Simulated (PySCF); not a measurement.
These 5 structures share the formula C2H3O2 (doublet state). Computed with PBE0-D3(BJ)/def2-SVP geometry optimisation, gas phase in PySCF 2.14.0. Energies are electronic, without zero-point or thermal terms, for one conformer each. No frequencies were run at this level. Point groups hold within 0.08 Å. The open-shell SCF solutions weren't tested for stability.

Question: Rank from lowest to highest electronic energy at this level (kcal/mol).
A. `[CH2:1][O:2][CH:3]=[O:4]` (doublet state) with H–C1–O2–C3 0° and 180°, C1–O2–C3–O4 0°
B. `[CH3:1][O:2][C:3]=[O:4]` (doublet state) with C1–O2–C3–O4 0°
C. `[O:1]=[C:2][CH2:3][OH:4]` (doublet state) with O1–C2–C3–O4 -14°, C2–C3–O4–H 44° (Cc-HOCH2CO radical)
D. `CC([O])=O` (acetyloxyl radical)
E. `[O:1]=[CH:2][CH:3][OH:4]` (doublet state) with O1–C2–C3–O4 0°, C2–C3–O4–H 0°

Answer: E (0.0), D (3.4), A (11.4), B (11.5), C (17.1).

Neighbours under 5.0 kcal/mol apart (O=C[CH]O and CC([O])=O; [CH2]OC=O and CO[C]=O) can change places with a better method, another conformer or zero-point energy.

| SMILES | E (Eh) | E rel (kcal/mol) | dipole (D) | point group | A, B, C (MHz) | ⟨S²⟩ |
| --- | --- | --- | --- | --- | --- | --- |
| O=C[CH]O | -227.99639 | 0.0 | 2.03 | Cs | 21274, 7182, 5369 | 0.761 |
| CC([O])=O | -227.99102 | 3.4 | 3.20 | near Cs | 13463, 9316, 5704 | 0.757 |
| [CH2]OC=O | -227.97820 | 11.4 | 1.62 | Cs | 23704, 7098, 5462 | 0.755 |
| CO[C]=O | -227.97808 | 11.5 | 2.67 | near Cs | 23486, 6787, 5449 | 0.753 |
| O=[C]CO | -227.96907 | 17.1 | 1.55 | – | 21599, 6186, 4993 | 0.753 |

As an exercise, what shares would exp(−E/RT) give at 2000 K from these electronic energies alone (no entropy, no degeneracies)?

RT = 3.974 kcal/mol: O=C[CH]O 64.4 %, CC([O])=O 27.6 %, [CH2]OC=O 3.6 %, CO[C]=O 3.6 %, O=[C]CO 0.9 %.

Timing: 5 timed runs behind this (PBE0-D3(BJ)/def2-SVP geometry optimisation; inputs of 7 atoms) took 7.5 to 57 s of wall time each (median 14 s), on one thread of Arm Neoverse V2 or Intel Xeon Platinum 8259CL (where recorded). Some hosts were shared with other jobs.
